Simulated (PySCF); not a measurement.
# One shape, several levels: C2H4Cl2 (SMILES CC(Cl)Cl)

We compute a comparison of 5 runs (HF/STO-3G, HF/3-21G, B3LYP/cc-pVDZ, BHLYP/cc-pVDZ, M06-2X/cc-pVDZ) of C2H4Cl2. The job is set up through a Python script.

Program for the calculation: PySCF 2.14.0.

1 further run of the same task is left out (set aside as unsound or not needed).

**1. Starting point**

C2H4Cl2 has 8 atoms, charge 0, and is taken as a singlet. SMILES: `CC(Cl)Cl`. The shape is that of a PBE0-D4/def2-TZVP optimisation.

Bond lengths: C1–C2 1.504 Å, C2–Cl3 1.777 Å, C2–Cl4 1.777 Å, C1–H5 1.090 Å, C1–H6 1.091 Å, C1–H7 1.091 Å, C2–H8 1.087 Å. Some angles: C1–C2–Cl3 110.8°, C1–C2–Cl4 110.8°, Cl3–C2–Cl4 110.4°, C1–C2–H8 112.5°, Cl3–C2–H8 106.0°, Cl4–C2–H8 106.0°, C2–C1–H5 110.4°, C2–C1–H6 109.6°, C2–C1–H7 109.6°, H5–C1–H6 109.0°.

**2. A single-point energy at HF/STO-3G (run 1)**

The input, input.py:

```python
from pyscf import gto, scf

mol = gto.M(
    atom='''
C    0.213020   0.798120  -0.002120
C   -0.185930  -0.645420   0.131760
Cl   1.107800  -1.715690  -0.450970
Cl  -1.697540  -0.967710  -0.745710
H    0.389570   1.047800  -1.048450
H   -0.583060   1.435840   0.385990
H    1.127130   0.979860   0.565730
H   -0.370980  -0.932790   1.163760
''',
    basis='sto-3g',
    verbose=4,
    spin=0,
    max_memory=1860,
    charge=0,
)

myscf = scf.RHF(mol)
myscf.conv_tol = 1e-10
myscf.kernel()
if not myscf.converged:
    myscf = myscf.newton().run(myscf.mo_coeff, myscf.mo_occ)

etot = myscf.e_tot
print(f'total energy: {etot:.8f} hartree')
```

Run with:

```
$ OMP_NUM_THREADS=1 python input.py
```

Log:

```text
PySCF version 2.14.0

[... 60 lines left out ...]
converged SCF energy = -986.296009545157
total energy: -986.29600955 hartree
```

Wall time 0.88 s (1 thread of Intel Xeon at 2.70GHz, shared host); peak memory 0.1 GiB.

**3. The energy at HF/3-21G (run 2)**

The input, job.py:

```python
from pyscf import gto, scf

mol = gto.M(
    atom='''
C      0.402549     1.508228    -0.004006
C     -0.351357    -1.219667     0.248990
Cl     2.093439    -3.242184    -0.852210
Cl    -3.207886    -1.828707    -1.409188
H      0.736181     1.980055    -1.981283
H     -1.101824     2.713344     0.729415
H      2.129967     1.851667     1.069075
H     -0.701051    -1.762718     2.199188
''',
    basis='3-21g',
    unit='bohr',
    max_memory=1860,
    verbose=4,
)

calc0 = scf.RHF(mol)
calc0.conv_tol = 1e-10
calc0.kernel()
if not calc0.converged:
    calc0 = calc0.newton().run(calc0.mo_coeff, calc0.mo_occ)

energy = calc0.e_tot
print('Final energy', energy)
```

Run with:

```
$ OMP_NUM_THREADS=1 python job.py
```

Log:

```text
PySCF version 2.14.0

[... 62 lines left out ...]
converged SCF energy = -992.213914894307
Final energy -992.2139148943068
```

Run time: 0.9 s. Hardware: 1 thread of Intel Xeon at 2.70GHz, shared host; peak memory 0.11 GiB.

Runs 3 to 4 aren't shown in full; the table further down has their settings and results.

**4. A single-point energy at M06-2X/cc-pVDZ (run 5)**

The input, input.xyz:

```xyz
8
C2H4Cl2
C      0.213020     0.798120    -0.002120
C     -0.185930    -0.645420     0.131760
Cl     1.107800    -1.715690    -0.450970
Cl    -1.697540    -0.967710    -0.745710
H      0.389570     1.047800    -1.048450
H     -0.583060     1.435840     0.385990
H      1.127130     0.979860     0.565730
H     -0.370980    -0.932790     1.163760
```

The input, job.py:

```python
from pyscf import gto, dft

mol = gto.M(
    atom='input.xyz',
    spin=0,
    basis='cc-pvdz',
    verbose=3,
    max_memory=1860,
)

myscf = dft.RKS(mol, xc='m06-2x')
myscf.grids.level = 5
myscf.conv_tol = 1e-10
myscf.kernel()
if not myscf.converged:
    myscf = myscf.newton().run(myscf.mo_coeff, myscf.mo_occ)

etot = myscf.e_tot
print('E(%s) = %.9f' % ('M06-2X', etot))
```

Run with:

```
$ OMP_NUM_THREADS=1 python job.py
```

Log:

```text
converged SCF energy = -998.954657761608
E(M06-2X) = -998.954657762
```

Wall time 30 s (1 thread of Intel Xeon at 2.70GHz, shared host); peak memory 0.44 GiB.

**5. Overview of the runs**

| run | level | integration grid | energy (Eh) | dipole moment (D) | HOMO energy (eV) | LUMO energy (eV) | wall time |
| --- | --- | --- | --- | --- | --- | --- | --- |
| 1 | HF/STO-3G | – | -986.296010 | 2.61 | -10.63 | 8.60 | 0.88 s |
| 2 | HF/3-21G | – | -992.213915 | 2.73 | -12.06 | 4.39 | 0.9 s |
| 3 | B3LYP/cc-pVDZ | 5 | -999.059579 | 2.03 | -8.18 | 0.13 | 21 s |
| 4 | BHLYP/cc-pVDZ | 5 | -998.980158 | 2.14 | -9.78 | 1.55 | 23 s |
| 5 | M06-2X/cc-pVDZ | 5 | -998.954658 | 2.11 | -9.82 | 1.42 | 30 s |

**6. Outcome**

```
            quantity          value
 run 5: total energy  -998.95466 Eh
run 5: dipole moment         2.11 D
  run 5: HOMO energy       -9.82 eV
  run 5: LUMO energy        1.42 eV
run 5: HOMO–LUMO gap       11.24 eV
```

The dipole moment (its size) runs from 2.03 D (B3LYP/cc-pVDZ) to 2.73 D (HF/3-21G). The two ends differ in method and basis. The HOMO–LUMO gap runs from 8.32 eV (B3LYP/cc-pVDZ) to 19.23 eV (HF/STO-3G). Totals of different functionals can't be ranked against each other. In run 1 the basis is minimal, so the values are rough. All runs together took 76 s, the longest 30 s.
